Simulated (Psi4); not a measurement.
**[C2H2F2]+ (SMILES [CH2+][C](F)F): U-wB97X-D/jun-cc-pVDZ (sweep point 2)**

Aim: the vertical ionisation energy of [C2H2F2]+ at U-wB97X-D/jun-cc-pVDZ (sweep point 2), from 2 runs. 

The results are computed with Psi4 1.11.

### Step 1. The system as given

[C2H2F2]+: 6 atoms, total charge +1, spin state doublet. As SMILES, `[CH2+][C](F)F`. Geometry: relaxed at GFN2-xTB. This is one conformer, not always the lowest.

Bond lengths: C1–C2 1.388 Å, C2–F3 1.276 Å, C2–F4 1.276 Å, C1–H5 1.090 Å, C1–H6 1.090 Å. Angles: C1–C2–F3 123.4°, C1–C2–F4 123.5°, F3–C2–F4 113.1°, C2–C1–H5 120.5°, C2–C1–H6 120.4°, H5–C1–H6 119.1°.

### Step 2. The energy at U-wB97X-D/jun-cc-pVDZ (sweep point 2)

The input, calc.inp:

```
memory 1600 mb

molecule m {
  1 2
  C     -0.311240     0.627880    -0.251470
  C      0.269710    -0.543000     0.216990
  F     -0.401710    -1.524620     0.680470
  F      1.529160    -0.747770     0.228470
  H      0.308060     1.437100    -0.637380
  H     -1.393960     0.750410    -0.237080
  units angstrom
  symmetry c1
}

set {
  reference            uks
  puream               true
  scf_type             pk
  dft_radial_points    99
  dft_spherical_points 590
  maxiter              150
}

e = energy('wb97x-d/jun-cc-pVDZ')
print_variables()
```

Command:

```console
psi4 -n 1 calc.inp calc.out
```

calc.out:

```text
[...]
  Running in c1 symmetry.
[...]
  Nuclear repulsion =  118.497686943311933
[...]
  Multiplicity = 2
[...]
  Nalpha       = 16
  Nbeta        = 15
[...]
    Number of basis functions: 82
[...]
   @UKS iter   1:  -276.57165896039982   -4.37762e-02   4.60878e-03 ADIIS/DIIS
[...]
   @UKS iter   9:  -276.63864565298240   -3.19608e-08   7.89344e-07 DIIS
[...]
   @S^2 Observed:                7.521900006E-01
[...]
    Orbital Energies [Eh]
    ---------------------
    Alpha Occupied:
       1A    -25.186801     2A    -25.186660     3A    -10.826834
       4A    -10.662120     5A     -1.731943     6A     -1.663678
       7A     -1.212241     8A     -1.049643     9A     -0.987515
      10A     -0.942834    11A     -0.930339    12A     -0.845997
      13A     -0.835567    14A     -0.822576    15A     -0.798528
      16A     -0.676983
    Alpha Virtual:
      17A     -0.241970    18A     -0.119810    19A     -0.078191
      20A     -0.075966    21A     -0.062531    22A     -0.059716
      23A     -0.031927    24A     -0.014643    25A     -0.008408
[...]
  @UKS Final Energy:  -276.63864565298240
   => Energetics <=
    Nuclear Repulsion Energy =            118.4976869433119333
    One-Electron Energy =                -606.9651061422056273
    Two-Electron Energy =                 234.3884640600827254
    DFT Exchange-Correlation Energy =     -22.5587578592430340
    Empirical Dispersion Energy =          -0.0009326549283616
    VV10 Nonlocal Energy =                  0.0000000000000000
    Total Energy =                       -276.6386456529824045
[...]
 Multipole Moments:
 ------------------------------------------------------------------------------------
     Multipole            Electronic (a.u.)      Nuclear  (a.u.)        Total (a.u.)
 ------------------------------------------------------------------------------------
 L = 1.  Multiply by 2.5417464519 to convert [e a0] to [Debye]
 Dipole X            :          1.3574563           -2.0779374           -0.7204811
 Dipole Y            :         -2.7334393            4.1870476            1.4536083
 Dipole Z            :          1.0928141           -1.6742951           -0.5814810
 Magnitude           :                                                    1.7234239
[...]
```

Wall time 21 s (1 thread of Intel Xeon Platinum 8488C (Sapphire Rapids), shared host); peak memory 1.1 GiB.

### Step 3. Singlet [C2H2F2]2+

The input, c2h2f2.inp:

```
memory 1600 MB

molecule {
  2 1
  C     -0.311240     0.627880    -0.251470
  C      0.269710    -0.543000     0.216990
  F     -0.401710    -1.524620     0.680470
  F      1.529160    -0.747770     0.228470
  H      0.308060     1.437100    -0.637380
  H     -1.393960     0.750410    -0.237080
  symmetry c1
}

set globals {
  basis                jun-cc-pVDZ
  reference            rks
  puream               true
  scf_type             pk
  dft_radial_points    99
  dft_spherical_points 590
}

energy("wb97x-d")
```

Command:

```console
psi4 -i c2h2f2.inp -o c2h2f2.out -n 1
```

c2h2f2.out:

```text
[...]
  Running in c1 symmetry.
[...]
  Nuclear repulsion =  118.497686943311933
[...]
  Multiplicity = 1
[...]
  Nalpha       = 15
  Nbeta        = 15
[...]
    Number of basis functions: 82
[...]
   @RKS iter   1:  -275.84494522004542    6.82938e-01   4.80278e-03 ADIIS/DIIS
[...]
   @RKS iter   9:  -275.92666345101401   -2.12650e-08   2.26304e-07 DIIS
[...]
    Orbital Energies [Eh]
    ---------------------
    Doubly Occupied:
       1A    -25.489873     2A    -25.489767     3A    -11.154432
       4A    -11.059913     5A     -2.020455     6A     -1.951070
       7A     -1.540560     8A     -1.334514     9A     -1.274879
      10A     -1.241293    11A     -1.217453    12A     -1.145267
      13A     -1.118676    14A     -1.112258    15A     -1.091440
[...]
  @RKS Final Energy:  -275.92666345101401
   => Energetics <=
    Nuclear Repulsion Energy =            118.4976869433119333
    One-Electron Energy =                -597.0871268375684622
    Two-Electron Energy =                 224.9841866626894671
    DFT Exchange-Correlation Energy =     -22.3204775645185833
    Empirical Dispersion Energy =          -0.0009326549283616
    VV10 Nonlocal Energy =                  0.0000000000000000
    Total Energy =                       -275.9266634510140079
[...]
 Multipole Moments:
 ------------------------------------------------------------------------------------
     Multipole            Electronic (a.u.)      Nuclear  (a.u.)        Total (a.u.)
 ------------------------------------------------------------------------------------
 L = 1.  Multiply by 2.5417464519 to convert [e a0] to [Debye]
 Dipole X            :          0.7507785           -2.0779374           -1.3271589
 Dipole Y            :         -1.5108709            4.1870476            2.6761766
 Dipole Z            :          0.6035146           -1.6742951           -1.0707805
 Magnitude           :                                                    3.1733016
[...]
```

Wall time 17 s (1 thread of Intel Xeon Platinum 8488C (Sapphire Rapids), shared host); peak memory 1.1 GiB.

### Step 4. Results

At U-wB97X-D/jun-cc-pVDZ (sweep point 2):

| quantity | value |
| --- | --- |
| doublet [C2H2F2]+: total energy | -276.63865 Eh |
| doublet [C2H2F2]+: HOMO energy (highest over α and β) | -18.42 eV |
| doublet [C2H2F2]+: LUMO energy (lowest over α and β) | -10.65 eV |
| doublet [C2H2F2]+: dispersion energy | -2.45 kJ/mol |
| doublet [C2H2F2]+: ⟨S²⟩ | 0.752 |
| singlet [C2H2F2]2+: total energy | -275.92666 Eh |
| singlet [C2H2F2]2+: HOMO energy | -29.70 eV |
| singlet [C2H2F2]2+: LUMO energy | -20.21 eV |
| singlet [C2H2F2]2+: HOMO–LUMO gap | 9.49 eV |
| singlet [C2H2F2]2+: dispersion energy | -2.45 kJ/mol |
| vertical ionisation energy (to the singlet dication) | 19.374 eV |

In words: The vertical ionisation energy comes to 19.37 eV (447 kcal/mol). Only the singlet of the ionised species was computed; a triplet could lie lower.
